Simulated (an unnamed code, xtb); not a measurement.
# Isomers of C2F2S in order of energy

5 gas-phase structures of C2F2S, found in a search over its isomers (lower ones may exist). Each was relaxed with GFN2-xTB:

A. `F[C]C(F)=S`, a triplet
B. `FC#CSF`, a singlet
C. a singlet given by its coordinates
D. `FC1=C(F)S1`, a singlet
E. `FC(F)=C=S`, a singlet

C (Å):

```csv
atom,x (Å),y (Å),z (Å)
C,0.1195,-0.7687,-0.8620
C,0.2238,-0.6282,0.5996
F,-0.5820,-1.2550,1.4603
F,0.6998,0.4641,1.2026
S,1.4209,-1.6603,-0.3008
```

Close contacts (Å): C1–C2 1.47, C1–S5 1.67, C2–F3 1.34, C2–F4 1.34, C2–S5 1.82.

Task: Make a reasoned guess at their ranking by r2SCAN-D4/def2-SVP single-point energy.

Result: Calculated order at r2SCAN-D4/def2-SVP: E (0.0), C (32.6), A (33.3), D (38.6), B (40.5) kcal/mol. Less than 1 kcal/mol parts C and A, so the order within that pair means little.

Energies above the lowest of each column, in kcal/mol; the last columns are at B3LYP-D3(BJ)/6-311G** geometries and were run for some of them only (a dash: not run or not comparable):

```json
{"structure": "E", "GFN2-xTB": "0.0", "HF/STO-3G": "4.1", "r2SCAN-D4/def2-SVP": "0.0", "B3LYP-D3(BJ)/6-311G**": "0.0", "CCSD(T)/def2-TZVP": "0.0"}
{"structure": "C", "GFN2-xTB": "31.3", "HF/STO-3G": "35.9", "r2SCAN-D4/def2-SVP": "32.6", "B3LYP-D3(BJ)/6-311G**": "34.3", "CCSD(T)/def2-TZVP": "27.6"}
{"structure": "A", "GFN2-xTB": "–", "HF/STO-3G": "0.0", "r2SCAN-D4/def2-SVP": "33.3", "B3LYP-D3(BJ)/6-311G**": "–", "CCSD(T)/def2-TZVP": "–"}
{"structure": "D", "GFN2-xTB": "26.1", "HF/STO-3G": "32.7", "r2SCAN-D4/def2-SVP": "38.6", "B3LYP-D3(BJ)/6-311G**": "–", "CCSD(T)/def2-TZVP": "–"}
{"structure": "B", "GFN2-xTB": "11.6", "HF/STO-3G": "25.4", "r2SCAN-D4/def2-SVP": "40.5", "B3LYP-D3(BJ)/6-311G**": "–", "CCSD(T)/def2-TZVP": "–"}
```

CCSD(T)/def2-TZVP puts E lowest of those it was run on; HF/STO-3G picks A. Flexible structures stand in one conformer each, not always the lowest. Frequencies (B3LYP-D3(BJ)/6-311G**) were run for C, E alone. GFN2-xTB has no spin polarisation and isn't compared across spin states. Open shells are spin-unrestricted, some with notable spin contamination. Large T1 diagnostics make some coupled-cluster values less sure.

Over these structures GFN2-xTB departs from r2SCAN-D4/def2-SVP by 10.0 kcal/mol on average once a common shift is removed. The r2SCAN-D4/def2-SVP energy: about 1.1 s on a shared host (unnamed code, xtb 6.7.1 (Pople sets with spherical d functions)).

Hardware for the timed runs behind this: 2 threads of Arm Neoverse V1. The machines were shared with other jobs. The unnamed code was a development build.
